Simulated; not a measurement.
A made-up structure of C$_{2}$H$_{2}$OS, closed shell:

```xyz
6
angstrom
C 0.4686 0.5993 0.4705
C -0.2191 -0.2748 -0.2257
O -0.7161 -1.5093 -0.1044
S -1.0377 -0.7319 -1.6584
H 0.7916 0.3566 1.4742
H 0.7343 0.1831 -0.2961
```

It is relaxed with PBE-D4/def2-SVP and then PBE0-D4/def2-TZVP. Atoms count as bonded within 1.22 times the sum of their covalent radii (H–H: 0.88 Å). The end point is not checked to be a true minimum.

Question: Does its bonding change? (Judge from chemistry; the calculation decides.)

Answer: Computed: Yes. Formed: none; broken: C2–H6.

Where it ends: The first stage lowers the energy by 5.40 eV in 10 steps. It ends as C₂H₂OS (C=C1OS1):
C1  (0.596, 0.310, 0.342)
C2  (-0.271, -0.478, -0.250)
O3  (-1.137, -1.450, 0.054)
S4  (-1.071, -1.026, -1.661)
H5  (0.743, 0.244, 1.412)
H6  (1.162, 1.023, -0.237)
(Å)

For scale, one of the runs: PBE0-D4/def2-TZVP relaxation, 142 basis functions, launched by `dft run in.yaml --threads 2 --pin off --events-out ev --progress --plain --max-ram 4352MiB`. The run took about 19 s on 2 CPU threads of an Arm Neoverse V2 (shared host).
